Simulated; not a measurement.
**H2O: ladder of methods at one geometry**

Aim: a ladder of methods at one geometry, for H2O, run from a script.

All numbers are computed with an electronic-structure code, driven from Python. The levels of theory stand in the script.

**1. Starting point**

Bond lengths: O1–H2 0.969 Å, O1–H3 0.969 Å. Angles: H2–O1–H3 104.0°.

The script holds or builds the structure itself.

**2. The code**

The input, methods_h2o.py:

```python
from pathlib import Path

import dft as az
import numpy as np

molecule = (
    az.Crystal.molecule()
    .atom("O", (0.0073, 0.3977, 0.0))
    .atom("H", (-0.767, -0.1849, 0.0))
    .atom("H", (0.7597, -0.2129, 0.0))
)

job = molecule.calculation().basis(gaussian="def2-SVP")

print("functional    E (Ha)        dipole (D)   HOMO (eV)  LUMO (eV)")
for name in ["revpbe", "r2scan0", "pbe0", "blyp"]:
    data = job.functional(name).forces().orbitals().run(threads=1, backend="cpu", runs_dir="runs").report
    lines = Path(data["orbitals_path"]).read_text().splitlines()
    field_of = lambda key: [line.split("=")[1].strip() for line in lines if line.startswith(key)]
    orbitals = [(27.211386 * float(e), s, float(n)) for e, s, n in zip(field_of("Ene="), field_of("Spin="), field_of("Occup="))]
    homo = max(e for e, _, n in orbitals if n > 0.5)
    lumo = min(e for e, _, n in orbitals if n < 0.5)
    dipole = 4.803205 * np.linalg.norm(data["charge_distribution"]["dipole_moment_e_ang"])
    print(f"{name:10s} {data['free_energy_ev'] / 27.211386246:14.6f} {dipole:9.3f} {homo:11.3f} {lumo:10.3f}")
```

**3. The run**

Run with:

```bash
$ python methods_h2o.py
```

The log of the run:

```text
functional    E (Ha)        dipole (D)   HOMO (eV)  LUMO (eV)
revpbe         -76.333203     1.923      -6.178      0.733
r2scan0        -76.307481     2.068      -8.664      2.438
pbe0           -76.276238     2.024      -8.290      1.702
blyp           -76.337070     1.922      -6.084      0.574
```

Run time: 0.9 s. Hardware: 1 thread of Intel Xeon 6975P-C (Granite Rapids), shared host; peak memory 0.16 GiB.

**4. What each run gave**

One row for each of the 4 runs:

| run | functional | energy (eV) | SCF cycles | CPU time (s) |
| --- | --- | --- | --- | --- |
| 1 | revpbe | -2077.1323 | 12 | 0.1 |
| 2 | r2scan0 | -2076.4323 | 13 | 0.25 |
| 3 | pbe0 | -2075.5822 | 13 | 0.11 |
| 4 | blyp | -2077.2375 | 12 | 0.1 |

Totals hang on method, basis and potentials, so only like runs compare.

The fields below are those of run 1.

**5. Orbitals and fields**

Orbitals, density, ELF and potential are computed afterwards from the orbital file.

Frontier orbitals at revPBE/def2-SVP, with the share of their density that lies nearest to each atom:

| orbital | energy (eV) | lies on |
| --- | --- | --- |
| HOMO | -6.18 | O1 85 %; H2, H3 about 7 % each |
| LUMO | 0.73 | H2, H3 about 41 % each; O1 19 % |

ELF in a plane through or near 3 of the atoms.

Ten even steps from '0' (0.00) to '9' (0.98):
```
0000000000000000000000000000
0000000000000000000000000000
0000000000000000000000000000
0000000000000000000000000000
0000000000000000000000000000
0000000145531001355410000000
0000001789875114789971000000
0000025999987337899995200000
0000037999998568999997300000
0000036899999779999986300000
0000023688988338898863100000
0000001245676236765421000000
0000000011478777741100000000
0000000000378998730000000000
0000000000257887520000000000
0000000000023443200000000000
0000000000000110000000000000
0000000000000000000000000000
0000000000000000000000000000
0000000000000000000000000000
```
The map spans 6.7 Å across and 6.0 Å up, centred on the molecule. Atoms in the plane (x, y in Å): O1 (0.0, -0.4), H2 (0.8, 0.2), H3 (-0.8, 0.2).

On the surface of density 0.002 e/bohr³ the electrostatic potential runs from -1.76 V near O1 to 1.95 V near H3.

**6. Results**

| quantity | value |
| --- | --- |
| runs compared | 4 |
| HOMO-LUMO gap of the mean field (revPBE/def2-SVP) | 6.91 eV |

In words: All 4 runs converged (12 to 13 cycles). The geometry is a force-field or estimated start, not a minimum of this method, and the basis set is short of its limit. A lower total doesn't mark the better method: functionals have no common bound, and MP2 and coupled cluster aren't variational. Levels such as HOMO and LUMO are orbital energies: with these approximate functionals they aren't the ionisation energy and electron affinity, and their gap isn't the fundamental gap.
